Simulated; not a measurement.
Calculated with an electronic-structure code (gas phase, PBE0-D4/def2-TZVP geometries, no zero-point term in ΔE). CCSD(T)/CBS adds triple-zeta CCSD(T) − MP2 to the extrapolated MP2 energy (def2 sets, frozen cores). DFT in def2-TZVPP. B3LYP here is the variant with VWN-RPA as its local correlation; programs differ in this. One conformer a species, not always the lowest.

Reaction (isomerisation): `CC1N=C1S` → `CC1(S)C=N1`

| level | ΔE (kJ/mol) | difference from CCSD(T)/CBS |
| --- | --- | --- |
| PBE-D4 | 35.3 | 12.4 |
| B3LYP-D4 | 32.4 | 9.5 |
| ωB97M-V | 25.9 | 3.0 |
| B2PLYP | 32.3 | 9.4 |
| r2SCAN | 34.6 | 11.7 |
| PBE0 | 33.9 | 11.0 |
| B3LYP | 35.6 | 12.7 |
| MP2/def2-TZVPP | 27.4 | 4.5 |
| CCSD/def2-TZVPP | 25.8 | 2.9 |
| CCSD(T)/def2-TZVPP | 26.1 | 3.2 |
| HF/def2-QZVPP | 27.5 | 4.6 |
| MP2/def2-QZVPP | 25.3 | 2.4 |
| SCS-MP2/def2-QZVPP | 24.7 | 1.8 |
| HF/CBS(def2) | 27.4 | 4.5 |
| MP2/CBS(def2) | 24.1 | 1.2 |
| CCSD/CBS(def2) | 22.6 | -0.3 |
| CCSD(T)/CBS | 22.9 | 0 |

Largest T1 diagnostic among the species: 0.012.

The D4 term adds −3.2 kJ/mol with B3LYP and −1.5 kJ/mol with PBE0; it sums over pairs of atoms, weighted by their polarisabilities, and B3LYP, whose exchange is more repulsive, gets the larger term. From PBE to PBE0 (25 % exact exchange), in def2-TZVPP and without D4, ΔE moves by −3.2 kJ/mol.

CCSD(T)/CBS has its own doubt, a few kJ/mol and more with outer-core shells, so smaller differences from it don't rank the levels.

Wall times of runs on species here (10 atoms): PBE-D4/def2-TZVPP single point (2 runs), 1.8 to 2.5 s each; B3LYP-D4/def2-TZVPP single point (2 runs), 3 to 4.4 s each; MP2/def2-QZVPP single point (2 runs), 15 to 21 s each; CCSD(T)/def2-TZVPP single point (2 runs), 74 s to 2 min each. They ran on 4 threads of Arm Neoverse V1 or Arm Neoverse V2. The hosts were shared with other jobs. The program was a development build.
